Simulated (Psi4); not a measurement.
# OH− (hydroxide) at UMP2/3-21G (density fitting for correlation, ddPCM acetonitrile)

Aim: the energy change on altering one bond length of OH− (hydroxide) at UMP2/3-21G (density fitting for correlation, ddPCM acetonitrile), from 2 runs. 

The results are computed with Psi4 1.11.

3 further runs of the same task are left out: 2 that didn't finish, 1 set aside as unsound or not needed.

### Step 1. Starting point

The species is OH− (2 atoms), meant as a singlet with charge -1. SMILES: `[OH-]`. The coordinates come from a PBE0-D4/def2-TZVPD relaxation.

Bond lengths: O1–H2 0.964 Å.

### Step 2. A single-point energy at UMP2/3-21G (density fitting for correlation, ddPCM acetonitrile)

Input file job.in:

```
memory 1.6 GB

molecule mol {
  -1 1
  O      0.77818922    -0.24906590     0.40156680
  H     -0.77818922     0.24906590    -0.40156680
  units au
  symmetry c1
}

set {
  reference uhf
  scf_type direct
  freeze_core true
  mp2_type df
  ddx true
  ddx_model pcm
  ddx_solvent acetonitrile
  ddx_radii_set bondi
}

result = energy('mp2/3-21G')
print_variables()
```

On the command line:

```console
$ psi4 -i job.in -o job.out -n 1
```

job.out:

```text
Psi4 1.11 release

  PCM or DDX continuum solvation does not make use of molecular symmetry: further calculations in C1 point group.

   => Loading Basis Set <=

    Name: 3-21G
    Role: ORBITAL
    Keyword: BASIS

         ---------------------------------------------------------
                                   SCF
                              UHF Reference
                        1 Threads,   1525 MiB Core
         ---------------------------------------------------------

  ==> Geometry <==

    Molecular point group: c1
    Full point group: C_inf_v

    Geometry (in Bohr), charge = -1, multiplicity = 1:

       Center              X                  Y                   Z               Mass
    ------------   -----------------  -----------------  -----------------  -----------------
         O           -0.000000000000    -0.000000000000     0.107929201875    15.994914619570
         H            0.000000000000     0.000000000000    -1.712914755777     1.007825032230

  Running in c1 symmetry.

  Rotational constants: A = ************  B =     19.15140  C =     19.15140 [cm^-1]
  Rotational constants: A = ************  B = 574144.63741  C = 574144.63741 [MHz]
  Nuclear repulsion =    4.393567041470714

  Charge       = -1
  Multiplicity = 1
  Electrons    = 10
  Nalpha       = 5
  Nbeta        = 5

  ==> Algorithm <==

  SCF Algorithm Type is DIRECT.
  DIIS enabled.
  MOM disabled.
  Fractional occupation disabled.
  Guess Type is SAD.
  Energy threshold   = 1.00e-08
  Density threshold  = 1.00e-08
  Integral threshold = 1.00e-12

  ==> Primary Basis <==

  Basis Set: 3-21G
    Blend: 3-21G
    Number of shells: 7
    Number of basis functions: 11
    Number of Cartesian functions: 11
    Spherical Harmonics?: false
    Max angular momentum: 1

   => Loading Basis Set <=

    Name: (3-21G AUX)
    Role: JKFIT
    Keyword: DF_BASIS_SCF

  +----------------------------------------------------------------+
  |                                                                |
  |                        888      888 Y8b    d8Y                 |
  |                        888      888  Y8b  d8Y                  |
  |                        888      888   Y8888Y                   |
  |                    .d88888  .d88888    Y88Y                    |
  |                   d88  888 d88  888    d88b                    |
  |                   888  888 888  888   d8888b                   |
  |                   Y88b 888 Y88b 888  d8Y  Y8b                  |
  |                     Y88888   Y88888 d8Y    Y8b                 |
  |                                                                |
  |                              |
  |                         Version: 0.7.0                         |
  |                                                                |
  +----------------------------------------------------------------+
    enable_fmm              = True
    eta                     = 0.1
    fmm_local_lmax          = 6
    fmm_multipole_lmax      = 9
    incore                  = False
    jacobi_n_diis           = 20
    lmax                    = 9
    logfile                 =
    maxiter                 = 100
    n_lebedev               = 302
    n_proc                  = 1
    shift                   = 0.0
    solvent_kappa           = 0.0
    solvent_epsilon         = 35.688
    solvent_epsilon_optical = 1.806
    tol                     = 1e-08

    DDX numerical integration setup:

    dft_block_scheme     = ATOMIC
    dft_nuclear_scheme   = BECKE
    dft_pruning_scheme   = ROBUST
    dft_radial_points    = 35
    dft_radial_scheme    = BECKE
    dft_spherical_points = 110

    Cavity sphere setup (in Angstrom):

    Charge       X            Y            Z          Radius
    ------   ----------   ----------   ----------   ----------
      8.00    -0.000000    -0.000000     0.057114     1.824000
      1.00     0.000000     0.000000    -0.906435     1.440000

    Cavity sphere setup (in Bohr):

    Charge       X            Y            Z          Radius
    ------   ----------   ----------   ----------   ----------
      8.00    -0.000000    -0.000000     0.107929     3.446860
      1.00     0.000000     0.000000    -1.712915     2.721206

  Starting with a DF guess...

  ==> Integral Setup <==

  DFHelper Memory: AOs need 0.000 GiB; user supplied 1.118 GiB.
  SCF_SUBTYPE=INCORE selected. In-core MEM_DF algorithm will be used.
  Using in-core AOs.

  ==> MemDFJK: Density-Fitted J/K Matrices <==

    J tasked:                   Yes
    K tasked:                   Yes
    wK tasked:                   No
    Memory [MiB]:              1144
    Algorithm:                 Core
    Schwarz Cutoff:           1E-12
    Mask sparsity (%):       0.0000
    Fitting Condition:        1E-10

   => Auxiliary Basis Set <=

  Basis Set: (3-21G AUX)
    Blend: DEF2-UNIVERSAL-JKFIT
    Number of shells: 31
    Number of basis functions: 113
    Number of Cartesian functions: 113
    Spherical Harmonics?: false
    Max angular momentum: 4

  Minimum eigenvalue in the overlap matrix is 1.2724110759E-01.
  Reciprocal condition number of the overlap matrix is 4.7407684029E-02.
    Using symmetric orthogonalization.

  ==> Pre-Iterations <==

  SCF Guess: Superposition of Atomic Densities via on-the-fly atomic UHF (no occupation information).

   -------------------------
    Irrep   Nso     Nmo
   -------------------------
     A         11      11
   -------------------------
    Total      11      11
   -------------------------

  ==> Iterations <==

                           Total Energy        Delta E     RMS |[F,P]|

   @DF-UHF iter SAD:   -74.27942496859282   -7.42794e+01   0.00000e+00
   @DF-UHF iter   1:   -74.87507177646931   -5.95647e-01   5.57521e-02 DIIS/ADIIS
   @DF-UHF iter   2:   -74.98148243247229   -1.06411e-01   2.77234e-02 DIIS/ADIIS
   @DF-UHF iter   3:   -75.00671455661791   -2.52321e-02   3.05870e-03 DIIS/ADIIS
   @DF-UHF iter   4:   -75.00777387571873   -1.05932e-03   7.30885e-04 DIIS/ADIIS
   @DF-UHF iter   5:   -75.00786203319858   -8.81575e-05   5.18785e-05 DIIS
   @DF-UHF iter   6:   -75.00786242722477   -3.94026e-07   2.15356e-06 DIIS
   @DF-UHF iter   7:   -75.00786242766648   -4.41716e-10   1.77781e-07 DIIS
   @DF-UHF iter   8:   -75.00786242765192    1.45661e-11   1.38114e-08 DIIS
   @DF-UHF iter   9:   -75.00786242762308    2.88338e-11   1.19962e-09 DIIS

  DF guess converged.

  ==> DirectJK: Integral-Direct J/K Matrices <==

    J tasked:                  Yes
    K tasked:                  Yes
    wK tasked:                  No
    Integrals threads:           1
    Screening Type:           CSAM
    Screening Cutoff:        1E-12
    Incremental Fock:           No

   @UHF iter  10:   -75.00793808631123   -7.50079e+01   5.50115e-06 DIIS
   @UHF iter  11:   -75.00793808695713   -6.45898e-10   1.84978e-06 DIIS
   @UHF iter  12:   -75.00793808709339   -1.36268e-10   2.85192e-07 DIIS
   @UHF iter  13:   -75.00793808709163    1.76215e-12   2.63877e-08 DIIS
   @UHF iter  14:   -75.00793808709332   -1.69109e-12   7.71280e-09 DIIS
  Energy and wave function converged.

  ==> Post-Iterations <==

   @Spin Contamination Metric:  -4.440892099E-15
   @S^2 Expected:                0.000000000E+00
   @S^2 Observed:               -4.440892099E-15
   @S   Expected:                0.000000000E+00
   @S   Observed:                0.000000000E+00

    Orbital Energies [Eh]
    ---------------------

    Alpha Occupied:

       1A    -20.149975     2A     -1.038790     3A     -0.377346
       4A     -0.248857     5A     -0.248857

    Alpha Virtual:

       6A      0.418970     7A      1.398587     8A      1.998662
       9A      1.998662    10A      2.121267    11A      3.121855

    Beta Occupied:

       1A    -20.149975     2A     -1.038790     3A     -0.377346
       4A     -0.248857     5A     -0.248857

    Beta Virtual:

       6A      0.418970     7A      1.398587     8A      1.998662
       9A      1.998662    10A      2.121267    11A      3.121855

    Final Occupation by Irrep:
              A
    DOCC [     5 ]
    SOCC [     0 ]
    NA   [     5 ]
    NB   [     5 ]

  @UHF Final Energy:   -75.00793808709332

   => Energetics <=

    Nuclear Repulsion Energy =              4.3935670414707140
    One-Electron Energy =                -117.1610394178740648
    Two-Electron Energy =                  37.9025714527454056
    DD Solvation Energy =                 -0.1430371634353741
    Total Energy =                        -75.0079380870933221

  UHF NO Occupations:
  HONO-2 :    3  A 2.0000000
  HONO-1 :    4  A 2.0000000
  HONO-0 :    5  A 2.0000000
  LUNO+0 :    6  A 0.0000000
  LUNO+1 :    7  A 0.0000000
  LUNO+2 :    8  A 0.0000000
  LUNO+3 :    9  A -0.0000000

Computation Completed

Properties will be evaluated at   0.000000,   0.000000,   0.000000 [a0]

Properties computed using the SCF density matrix

 Multipole Moments:

 ------------------------------------------------------------------------------------
     Multipole            Electronic (a.u.)      Nuclear  (a.u.)        Total (a.u.)
 ------------------------------------------------------------------------------------

 L = 1.  Multiply by 2.5417464519 to convert [e a0] to [Debye]
 Dipole X            :          0.0000000            0.0000000            0.0000000
 Dipole Y            :         -0.0000000            0.0000000            0.0000000
 Dipole Z            :          0.3335021           -0.8494811           -0.5159790
 Magnitude           :                                                    0.5159790

 ------------------------------------------------------------------------------------

	total time  =          1 seconds =       0.02 minutes

  //>>>>>>>>>>>>>>>>>>>>>>>>>>>>>>>>>>>//
  //               DFMP2               //
  //<<<<<<<<<<<<<<<<<<<<<<<<<<<<<<<<<<<//

   => Loading Basis Set <=

    Name: (3-21G AUX)
    Role: RIFIT
    Keyword: DF_BASIS_MP2

	 --------------------------------------------------------
	                          DF-MP2
	      2nd-Order Density-Fitted Moller-Plesset Theory
	              UMP2 Wavefunction,   1 Threads

	 --------------------------------------------------------

	 --------------------------------------------------------
	                 NBF =    11, NAUX =    62
	 --------------------------------------------------------
	   CLASS    FOCC     OCC    AOCC    AVIR     VIR    FVIR
	   ALPHA       1       5       4       6       6       0
	    BETA       1       5       4       6       6       0
	 --------------------------------------------------------

	-----------------------------------------------------------
	 ==================> DF-MP2 Energies <====================
	-----------------------------------------------------------
	 Reference Energy          =     -75.0079380870933221 [Eh]
	 Singles Energy            =      -0.0000000000000000 [Eh]
	 Same-Spin Energy          =      -0.0256511185995041 [Eh]
	 Opposite-Spin Energy      =      -0.0824085923466499 [Eh]
	 Correlation Energy        =      -0.1080597109461540 [Eh]
	 Total Energy              =     -75.1159977980394729 [Eh]
	-----------------------------------------------------------
	 ================> DF-SCS-MP2 Energies <==================
	-----------------------------------------------------------
	 SCS Same-Spin Scale       =       0.3333333333333333 [-]
	 SCS Opposite-Spin Scale   =       1.2000000000000000 [-]
	 SCS Same-Spin Energy      =      -0.0085503728665014 [Eh]
	 SCS Opposite-Spin Energy  =      -0.0988903108159799 [Eh]
	 SCS Correlation Energy    =      -0.1074406836824813 [Eh]
	 SCS Total Energy          =     -75.1153787707758056 [Eh]
	-----------------------------------------------------------

	total time  =          0 seconds =       0.00 minutes

  Variable Map:
  ----------------------------------------------------------------------------
  "CURRENT CORRELATION ENERGY"           =>      -0.108059710946
  "CURRENT ENERGY"                       =>     -75.115997798039
  "CURRENT REFERENCE ENERGY"             =>     -75.007938087093
  "CUSTOM SCS-MP2 CORRELATION ENERGY"    =>      -0.107440683682
  "CUSTOM SCS-MP2 TOTAL ENERGY"          =>     -75.115378770776
  "DD SOLVATION ENERGY"                  =>      -0.143037163435
  "HF KINETIC ENERGY"                    =>      75.272189088594
  "HF POTENTIAL ENERGY"                  =>    -150.280127175688
  "HF TOTAL ENERGY"                      =>     -74.864900923658
  "MP2 CORRELATION ENERGY"               =>      -0.108059710946
  "MP2 DOUBLES ENERGY"                   =>      -0.108059710946
  "MP2 OPPOSITE-SPIN CORRELATION ENERGY" =>      -0.082408592347
  "MP2 SAME-SPIN CORRELATION ENERGY"     =>      -0.025651118600
  "MP2 SINGLES ENERGY"                   =>      -0.000000000000
  "MP2 TOTAL ENERGY"                     =>     -75.115997798039
  "NUCLEAR REPULSION ENERGY"             =>       4.393567041471
  "ONE-ELECTRON ENERGY"                  =>    -117.161039417874
  "PCM POLARIZATION ENERGY"              =>       0.000000000000
  "PE ENERGY"                            =>       0.000000000000
  "SCF ITERATION ENERGY"                 =>     -75.007938087093
  "SCF ITERATIONS"                       =>      14.000000000000
  "SCF TOTAL ENERGY"                     =>     -75.007938087093
  "SCS-MP2 CORRELATION ENERGY"           =>      -0.107440683682
  "SCS-MP2 TOTAL ENERGY"                 =>     -75.115378770776
  "TWO-ELECTRON ENERGY"                  =>      37.902571452745

  Array Variable Map:
  ----------------------------------------------------------------------------
  "CURRENT DIPOLE"                       =>       0.000000000000 ... -0.515979043699 1 by 3
  "SCF DIPOLE"                           =>       0.000000000000 ... -0.515979043699 1 by 3
  "SCF TOTAL ENERGIES"                   =>     -75.007938086311 ... -75.007938087093 1 by 5

    Psi4 run time: 0:00:00.71
```

Wall time 1.7 s (1 thread of INTEL XEON PLATINUM 8581C at 2.10GHz (Emerald Rapids), shared host); peak memory 0.19 GiB.

(Part 1 of 2 ends here.)
